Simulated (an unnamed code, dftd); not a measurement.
Species: C₂H₄N, charge 0, doublet. C2H4N (SMILES C1[CH]N1, doublet).
B3LYP-D3(BJ)/def2-TZVP minimum from the unnamed code:
```xyz
7

C     -0.0457    -0.3973     0.7584
N     -0.0607     0.8215     0.0893
C     -0.0971    -0.4379    -0.7019
H      0.8098     1.3463     0.0624
H     -1.0327    -0.6156    -1.2183
H      0.7108    -0.7482     1.4482
H      0.7934    -0.7221    -1.2562
```
Charge 0, spin multiplicity 2.

Quantity: enthalpy of formation at 298 K (by atomisation, with harmonic B3LYP-D3(BJ) thermal terms and the atoms' measured values of the G2/97 table; no spin-orbit terms), in kcal/mol. Radicals and triplets start from unrestricted determinants; spin-orbit coupling is neglected. Cores are frozen in correlated methods. Rows without X2C or -DK are non-relativistic. CBS(X,Y): correlation extrapolated as X^-3, Hartree-Fock from the larger set. A bracket is a step between two methods taken in the basis named. The functionals are non-relativistic, so their misses hold any scalar relativity. Double hybrids freeze cores in their MP2 part. 'core' is core correlation in cc-pwCVTZ, 'X2C' scalar relativity in cc-pVTZ-DK, both at CCSD(T). For partners of very few electrons the exact lower level stands in for a higher one.

| level | program | enthalpy of formation at 298 K (kcal/mol) | difference against the last row |
|---|---|---|---|
| B3LYP-D3(BJ)/def2-TZVPD | unnamed code + dftd3 | 78.0 | -4.9 |
| r2SCANh-D4/def2-TZVPD | unnamed code + dftd4 | 82.9 | 0.0 |
| CAM-B3LYP-D4/def2-TZVPD | unnamed code + dftd4 | 76.8 | -6.1 |
| B2GP-PLYP-D3(BJ)/def2-TZVPD | unnamed code + dftd3 | 91.1 | 8.2 |
| B2GP-PLYP-D4/def2-TZVPD | unnamed code + dftd4 | 91.4 | 8.5 |
| CCSD/CBS(cc-pVTZ,cc-pVQZ) | unnamed code | 97.5 | 14.6 |
| CCSD(T)/cc-pVDZ | unnamed code | 139.7 | 56.8 |
| CCSDT(Q)/aug-cc-pVDZ | unnamed code | 132.8 | 49.9 |
| CCSD(T)/CBS(cc-pVTZ,cc-pVQZ) + [CCSDT(Q) - CCSD(T)]/cc-pVDZ + core + X2C | unnamed code | 82.9 | 0.0 |
